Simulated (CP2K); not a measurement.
# C4H9Cl (1-chlorobutane): PBE/6-31G(d) (spherical functions)

Aim: the energy change on altering one bond length of C4H9Cl (1-chlorobutane) at PBE/6-31G* (spherical functions), from 2 runs. 

The results are computed with CP2K 2026.2.

## 1. The system as given

The species is C4H9Cl (14 atoms), meant as a singlet with charge 0. SMILES: `CCCCCl`. Geometry: relaxed at PBE0-D4/def2-TZVP. This is one conformer, not always the lowest.

Bond lengths: C1–C2 1.518 Å, C2–C3 1.519 Å, C3–C4 1.510 Å, C4–Cl5 1.790 Å, C1–H6 1.094 Å, C1–H7 1.093 Å, C1–H8 1.092 Å, C2–H9 1.094 Å, C2–H10 1.096 Å, C3–H11 1.095 Å, C3–H12 1.098 Å, C4–H13 1.091 Å, C4–H14 1.089 Å. Some angles: C1–C2–C3 112.5°, C2–C3–C4 114.4°, C3–C4–Cl5 112.2°, C1–C2–H9 109.9°, C1–C2–H10 109.8°, C3–C2–H9 109.1°, C3–C2–H10 109.1°, C2–C1–H6 111.4°, C2–C1–H7 111.1°, C2–C1–H8 111.4°.

## 2. The energy at PBE/6-31G(d) (spherical functions)

File molecule.xyz:

```xyz
14

C     -1.524400     0.759500     0.972100
C     -0.619100     0.408500    -0.195200
C      0.553200    -0.463500     0.220100
C      1.473800    -0.851500    -0.912800
Cl     2.323200     0.561500    -1.610000
H     -1.939800    -0.138700     1.438100
H     -0.976300     1.307300     1.743600
H     -2.360800     1.385100     0.653500
H     -0.238300     1.323100    -0.658700
H     -1.195700    -0.111200    -0.969500
H      1.135500     0.036600     1.001100
H      0.177600    -1.396000     0.661200
H      0.925600    -1.313600    -1.734800
H      2.252500    -1.536300    -0.579900
```

File molecule.inp:

```
&GLOBAL
 PROJECT_NAME molecule
 RUN_TYPE ENERGY
 PRINT_LEVEL MEDIUM
&END GLOBAL

&FORCE_EVAL
 METHOD Quickstep
 &DFT
  BASIS_SET_FILE_NAME ./6_31gs.basis
  POTENTIAL_FILE_NAME POTENTIAL
  &QS
   METHOD GAPW
   EPS_DEFAULT 1.0E-10
  &END QS
  &MGRID
   CUTOFF 280
   REL_CUTOFF 50
   NGRIDS 4
  &END MGRID
  &POISSON
   PERIODIC NONE
   POISSON_SOLVER MULTIPOLE
  &END POISSON
  &SCF
   SCF_GUESS ATOMIC
   EPS_SCF 1.0E-07
   MAX_SCF 150
   ADDED_MOS 10
   &DIAGONALIZATION
    ALGORITHM STANDARD
   &END DIAGONALIZATION
   &MIXING
    METHOD BROYDEN_MIXING
    ALPHA 0.2
    NBUFFER 4
   &END MIXING
  &END SCF
  &XC
   &XC_FUNCTIONAL
    &GGA_X_PBE
    &END GGA_X_PBE
    &GGA_C_PBE
    &END GGA_C_PBE
   &END XC_FUNCTIONAL
  &END XC
  &PRINT
   &MOMENTS
    PERIODIC F
    REFERENCE COM
    MAX_MOMENT 1
   &END MOMENTS
   &MO ON
    ENERGIES T
    OCCUPATION_NUMBERS T
    NDIGITS 6
    &EACH
     QS_SCF 0
    &END EACH
    ADD_LAST NUMERIC
   &END MO
   &LOWDIN ON
   &END LOWDIN
   &HIRSHFELD OFF
   &END HIRSHFELD
   &MO_MOLDEN ON
    NDIGITS 8
   &END MO_MOLDEN
  &END PRINT
 &END DFT
 &SUBSYS
  &CELL
   ABC 11.7 9.9 10.5
   PERIODIC NONE
  &END CELL
  &TOPOLOGY
   COORD_FILE_NAME molecule.xyz
   COORD_FILE_FORMAT XYZ
   &CENTER_COORDINATES
   &END CENTER_COORDINATES
  &END TOPOLOGY
  &KIND C
   BASIS_SET 6-31Gs
   POTENTIAL ALL
   LEBEDEV_GRID 194
   RADIAL_GRID 100
  &END KIND
  &KIND Cl
   BASIS_SET 6-31Gs
   POTENTIAL ALL
   LEBEDEV_GRID 194
   RADIAL_GRID 100
  &END KIND
  &KIND H
   BASIS_SET 6-31Gs
   POTENTIAL ALL
   LEBEDEV_GRID 194
   RADIAL_GRID 100
  &END KIND
 &END SUBSYS
&END FORCE_EVAL
```

Launch:

```bash
OMP_NUM_THREADS=1 cp2k.psmp molecule.inp > molecule.out
```

Standard output, shortened:

```text
CP2K| version string:                                       CP2K version 2026.2
[...]
 GLOBAL| Method name                                                        CP2K
[...]
 GLOBAL| Run type                                                         ENERGY
[...]
 DFT| Spin restricted Kohn-Sham (RKS) calculation                            RKS
 DFT| Multiplicity                                                             1
[...]
 DFT| Charge                                                                   0
[...]
 FUNCTIONAL| GGA_X_PBE:
[...]
 FUNCTIONAL| GGA_C_PBE:
[...]
 QS| Method:                                                                GAPW
[...]
 QS| Density cutoff [a.u.]:                                                140.0
[...]
 QS| Relative density cutoff [a.u.]:                                        25.0
[...]
                             - Atoms:                                         14
[...]
                             - Spherical basis functions:                     92
[...]
 Number of electrons:                                                         50
[...]
     1 NoMix/Diag. 0.20E+00    0.9     0.46397223      -618.2112842686 -6.18E+02
[...]
    37 Broy./Diag. 0.20E+00    1.1     0.00000004      -617.6033599401 -2.82E-07
  *** SCF run converged in    37 steps ***
[...]
  Overlap energy of the core charge distribution:               0.00000746604183
  Self energy of the core charge distribution:               -327.98767850273862
  Core Hamiltonian energy:                                   -290.09969512409958
  Hartree energy:                                              98.43654618201289
  Exchange-correlation energy:                                -14.43409554801016
[...]
                     Mulliken Population Analysis
 #  Atom  Element  Kind  Atomic population                           Net charge
       1     C        1          6.487714                             -0.487714
       2     C        1          6.280271                             -0.280271
       3     C        1          6.281854                             -0.281854
       4     C        1          6.412805                             -0.412805
       5     Cl       2         17.076121                             -0.076121
       6     H        3          0.843521                              0.156479
       7     H        3          0.838875                              0.161125
       8     H        3          0.836673                              0.163327
       9     H        3          0.825938                              0.174062
      10     H        3          0.852509                              0.147491
      11     H        3          0.830321                              0.169679
      12     H        3          0.840463                              0.159537
[...]
  Dipole moment [Debye]
    X= -0.1200883E+01 Y= -0.1421858E+01 Z=  0.9652180E+00  Total=      2.0965323
 ENERGY| Total FORCE_EVAL ( QS ) energy [hartree]           -617.603359940088467
[...]
```

It took 39 s on 1 thread of Arm Neoverse V2, shared host; peak memory 0.87 GiB.

## 3. The distorted shape, same level

File gas.inp:

```
&GLOBAL
    PROJECT_NAME gas
    RUN_TYPE ENERGY
    PRINT_LEVEL MEDIUM
&END

&FORCE_EVAL
    METHOD Quickstep
    &DFT
        BASIS_SET_FILE_NAME ./6_31gs.basis
        POTENTIAL_FILE_NAME POTENTIAL
        CHARGE 0
        MULTIPLICITY 1
        &QS
            METHOD GAPW
            EPS_DEFAULT 1.0E-10
        &END
        ! real-space grids
        &MGRID
            CUTOFF 280
            REL_CUTOFF 50
            NGRIDS 4
        &END
        ! cluster boundary conditions
        &POISSON
            PERIODIC NONE
            POISSON_SOLVER MULTIPOLE
        &END
        &SCF
            SCF_GUESS ATOMIC
            EPS_SCF 1.0E-07
            MAX_SCF 150
            ADDED_MOS 3
            &DIAGONALIZATION
                ALGORITHM STANDARD
            &END
            &MIXING
                METHOD PULAY_MIXING
                ALPHA 0.3
                NBUFFER 4
            &END
        &END
        ! functional
        &XC
            &XC_FUNCTIONAL
                &GGA_X_PBE
                &END
                &GGA_C_PBE
                &END
            &END
        &END
        ! extra output
        &PRINT
            &MOMENTS
                PERIODIC F
                REFERENCE COM
                MAX_MOMENT 1
            &END
            &MO ON
                ENERGIES T
                OCCUPATION_NUMBERS T
                NDIGITS 6
                &EACH
                    QS_SCF 0
                &END
                ADD_LAST NUMERIC
            &END
            &LOWDIN ON
            &END
            &HIRSHFELD OFF
            &END
            &MO_MOLDEN ON
                NDIGITS 8
            &END
        &END
    &END
    ! atoms, cell and kinds
    &SUBSYS
        &CELL
            ABC [angstrom] 11.7 9.9 10.5
            PERIODIC NONE
        &END
        &COORD
            C     -1.399775     1.028971     0.832294
            C     -0.494475     0.677971    -0.335006
            C      0.677825    -0.194029     0.080294
            C      1.598425    -0.582029    -1.052606
            Cl     2.447825     0.830971    -1.749806
            H     -1.939800    -0.138700     1.438100
            H     -0.851675     1.576771     1.603794
            H     -2.236175     1.654571     0.513694
            H     -0.113675     1.592571    -0.798506
            H     -1.071075     0.158271    -1.109306
            H      1.260125     0.306071     0.861294
            H      0.302225    -1.126529     0.521394
            H      1.050225    -1.044129    -1.874606
            H      2.377125    -1.266829    -0.719706
        &END
        &TOPOLOGY
            &CENTER_COORDINATES
            &END
        &END
        &KIND C
            BASIS_SET 6-31Gs
            POTENTIAL ALL
            LEBEDEV_GRID 194
            RADIAL_GRID 100
        &END
        &KIND Cl
            BASIS_SET 6-31Gs
            POTENTIAL ALL
            LEBEDEV_GRID 194
            RADIAL_GRID 100
        &END
        &KIND H
            BASIS_SET 6-31Gs
            POTENTIAL ALL
            LEBEDEV_GRID 194
            RADIAL_GRID 100
        &END
    &END
&END
```

Launch:

```bash
OMP_NUM_THREADS=1 cp2k.psmp gas.inp > gas.out
```

Standard output, shortened:

```text
CP2K| version string:                                       CP2K version 2026.2
[...]
 GLOBAL| Method name                                                        CP2K
[...]
 GLOBAL| Run type                                                         ENERGY
[...]
 DFT| Spin restricted Kohn-Sham (RKS) calculation                            RKS
 DFT| Multiplicity                                                             1
[...]
 DFT| Charge                                                                   0
[...]
 FUNCTIONAL| GGA_X_PBE:
[...]
 FUNCTIONAL| GGA_C_PBE:
[...]
 QS| Method:                                                                GAPW
[...]
 QS| Density cutoff [a.u.]:                                                140.0
[...]
 QS| Relative density cutoff [a.u.]:                                        25.0
[...]
                             - Atoms:                                         14
[...]
                             - Spherical basis functions:                     92
[...]
 Number of electrons:                                                         50
[...]
     1 NoMix/Diag. 0.30E+00    0.9     0.45542753      -618.1110267389 -6.18E+02
[...]
    27 Pulay/Diag. 0.30E+00    1.1     0.00000010      -617.5705756393 -8.67E-07
  *** SCF run converged in    27 steps ***
[...]
  Overlap energy of the core charge distribution:               0.00000667142576
  Self energy of the core charge distribution:               -327.98767850273862
  Core Hamiltonian energy:                                   -290.32679270700652
  Hartree energy:                                              98.63262684232781
  Exchange-correlation energy:                                -14.34778942265362
[...]
  Dipole moment [Debye]
    X= -0.1006888E+01 Y= -0.1174657E+01 Z=  0.7565718E+00  Total=      1.7222202
 ENERGY| Total FORCE_EVAL ( QS ) energy [hartree]           -617.570575639334606
[...]
```

It took 29 s on 1 thread of Arm Neoverse V2, shared host; peak memory 0.82 GiB.

## 4. Summary of results

Level: PBE/6-31G* (spherical functions).

| quantity | value |
| --- | --- |
| first shape: total energy | -617.60336 Eh |
| first shape: dipole moment | 2.10 D |
| first shape: HOMO energy | -6.68 eV |
| first shape: LUMO energy | 0.20 eV |
| first shape: HOMO–LUMO gap | 6.88 eV |
| distorted shape: total energy | -617.57058 Eh |
| distorted shape: dipole moment | 1.72 D |
| distorted shape: HOMO energy | -6.70 eV |
| distorted shape: LUMO energy | 0.17 eV |
| distorted shape: HOMO–LUMO gap | 6.87 eV |
| energy change with the C1–H6 bond stretched from 1.094 to 1.422 Å | 0.892 eV |

What this shows: With the C1–H6 bond stretched from 1.094 to 1.422 Å the energy rises by 0.89 eV (86.1 kJ/mol). The first shape isn't relaxed at this level, so the change isn't measured from a minimum.
